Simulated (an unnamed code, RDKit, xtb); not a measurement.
Molecule: C₂F₃N, charge 0, multiplicity 1. SMILES: C(C(F)(F)F)#N

Atoms: C1, C2, F3, F4, F5, N6. Bonds: C1-C2, C1-F3, C1-F4, C1-F5, C2-N6.

Optimised bond lengths (Å) and angles (degrees) at several levels: GFN-FF with xtb; MMFF94 with RDKit; UFF with RDKit; GFN1-xTB with xtb; GFN2-xTB with xtb; B3LYP-D3(BJ)/def2-TZVP with the unnamed code.

```tsv
coordinate	GFN-FF	MMFF94	UFF	GFN1-xTB	GFN2-xTB	B3LYP-D3(BJ)/def2-TZVP
C1-C2	___	1.466	1.463	1.480	1.477	1.481
C1-F3	___	1.356	1.382	1.331	1.336	1.335
C2-N6	___	1.165	1.157	1.145	1.138	1.147
C2-C1-F3	___	111.4	109.5	110.7	111.2	110.3
F3-C1-F4	___	107.5	109.5	108.3	107.7	108.7
C1-C2-N6	180.0	180.0	180.0	180.0	180.0	180.0
```

Q: Complete the blanks.

A: 
- C1-C2, GFN-FF: 1.435
- C1-F3, GFN-FF: 1.346
- C2-N6, GFN-FF: 1.158
- C2-C1-F3, GFN-FF: 109.8
- F3-C1-F4, GFN-FF: 109.2
